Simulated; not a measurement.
Species: CHN, net charge 0, triplet state. 
Coordinates optimised at B3LYP-D3(BJ)/def2-TZVP:
```xyz
3

C     -0.5008    -0.2815     0.1823
N      0.6354     0.2128    -0.1343
H     -1.4433     0.1990    -0.1535
```
Charge 0, spin multiplicity 3.

Parts of the frozen-core correlation energy in cc-pVDZ (hartree). Frozen orbitals: 2; correlated occupied orbitals by spin: 6 and 4; virtual: 25 and 27.

| term | value |
|---|---|
| reference (HF) | -92.75270 |
| MP2 opposite-spin | -0.16627 |
| MP2 same-spin | -0.05449 |
| CCSD correlation | -0.25600 |
| (T) | -0.00985 |
| CCSDT minus CCSD(T) | -0.00284 |
| CCSDT(Q) minus CCSD(T) | -0.00395 |
| T1 diagnostic | 0.045 |
| largest doubles amplitude | 0.148 |
| <S^2> of the reference | 2.074 |
